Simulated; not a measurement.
# AlSiH (singlet): trial inputs and their diagnosis at distance Si1–Al2 = 3.814 Å

2 inputs are run for AlSiH (singlet) as typed; the log has to tell whether the result can be used and what must change.

Computed with an electronic-structure code, Gaussian basis. Level: the settings change from run to run.

**1. The geometry**

The geometry derives from a PBE0/def2-TZVP stationary point (not a proven minimum). One bond is set to the value named and the two fragments are kept rigid.

3 atoms, charge 0, spin multiplicity 1.

Atoms are counted from 1 here; the program's logs count them from 0.

Bond lengths: Al2–H3 1.595 Å.

**2. Try 1**

The input, in.yaml:

```yaml
crystal:
  periodic: [false, false, false]
  atoms:
    - {symbol: Si, position_ang: [0.000000, 0.000000, -3.074269]}
    - {symbol: Al, position_ang: [0.000000, 0.000000, 0.739731]}
    - {symbol: H, position_ang: [0.000000, 0.000000, 2.334537]}
basis:
  gaussian: {orbitals: "6-31++G**"}
correlation: {active_space: {window: {electrons: 2, orbitals: 2}}}
scf: {lower_state_search: off}
magnetization: {spin_polarized: true, initial_magnetization: 0}
```

Started as:

```
> dft run in.yaml --threads 1 --pin off --events-out ev --progress --plain --max-ram 2393MiB
```

Standard output:

```text
Error: invalid value for `correlation.active_space`: it starts from restricted Hartree–Fock orbitals; set hamiltonian.xc: hf without magnetization.spin_polarized
```

It took 0.03 s on 1 thread of Arm Neoverse V1, shared host.

Diagnosis: The run was refused. An active space is asked on unrestricted orbitals. Cure: drop spin_polarized: true.

**3. Try 2**

The input, in.yaml:

```yaml
crystal:
  periodic: [false, false, false]
  atoms:
    - {symbol: Si, position_ang: [0.000000, 0.000000, -3.074269]}
    - {symbol: Al, position_ang: [0.000000, 0.000000, 0.739731]}
    - {symbol: H, position_ang: [0.000000, 0.000000, 2.334537]}
basis:
  gaussian: {orbitals: def2-SVP}
magnetization: {spin_polarized: false}
correlation: {method: sc_nevpt2, electrons: outside_noble_gas}
accuracy: high
```

Launched as before.

Standard output:

```text
Error: this correlation method needs an active space: name one as the reference
```

Run time: 0.03 s. Hardware: 1 thread of Arm Neoverse V1, shared host.

**Diagnosis.** The run was refused. This method needs an active space and has none. Fix: add an active_space block.

**4. Summary**

```csv
try,level,ended,cause,time
1,"CASSCF(2,2)/6-31++G**",refused,an active space is asked on unrestricted orbitals,0.03 s
2,'sc_nevpt2'/def2-SVP,refused,this method needs an active space and has none,0.03 s
```

2 refused.
